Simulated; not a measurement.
Input file for the program: R-PBE0/def2-TZVPPD on CHN (SMILES C#N) with ghost functions, monomers drawn apart or pushed together. Files ending in .json are basis or fitting sets from the Basis Set Exchange.

Input:
```yaml
crystal:
  periodic: [false, false, false]
  atoms:
    - {symbol: C, position_ang: [0.02354836, 0.51985313, 3.22657884]}
    - {symbol: N, position_ang: [-0.14883001, 0.81429303, 4.32113526]}
    - {symbol: H, position_ang: [0.18392889, 0.24533349, 2.20502894]}
basis:
  gaussian:
    orbitals: def2-TZVPPD.json
    ghost_atoms:
      - {symbol: C, position_ang: [0.49743472, -0.31961376, 0.05101062]}
      - {symbol: O, position_ang: [0.64720353, -0.59820713, -1.02636477]}
hamiltonian:
  xc: {name: PBE0}
scf: {lower_state_search: off}
```

Output:

```
WARN dft: RAYON_NUM_THREADS=1 ignored (pool sized by the plan → 1); use --threads N
Functional definition: PBE0
these checks for a lower state are left out or cut short: stability, starts, cluster_reference, orbital_swaps, neighbouring_geometries, increment
integrals: 0.05 GiB planned
750 factors; their error is unknown
mean field: 0.51 GiB planned
mean field evaluation 1: about -2536.8096 eV, gradient 4.0e1 eV
mean field evaluation 2: about -2531.1787 eV, gradient 6.3e1 eV
mean field evaluation 4: about -2540.0645 eV, gradient 1.6e0 eV
mean field evaluation 8: about -2540.0751 eV, gradient 1.8e-2 eV
mean field -2540.07506940 eV, -93.3460370756 hartree, gradient 6.8e-6 eV, S^2 0.000000; 0 other end points of the search recorded, 0 dependent functions left out
reference -2540.07509128 eV, -93.3460378798 hartree; 7, 7 occupied and 161, 161 virtual orbitals, 750 factors
Total energy: -2540.07509128 eV, -93.3460378798 hartree
Checks for a lower state left out: stability, starts, cluster_reference, orbital_swaps, neighbouring_geometries, increment
```

Self-consistency was reached.

Cost: roughly 1.7 core-seconds.
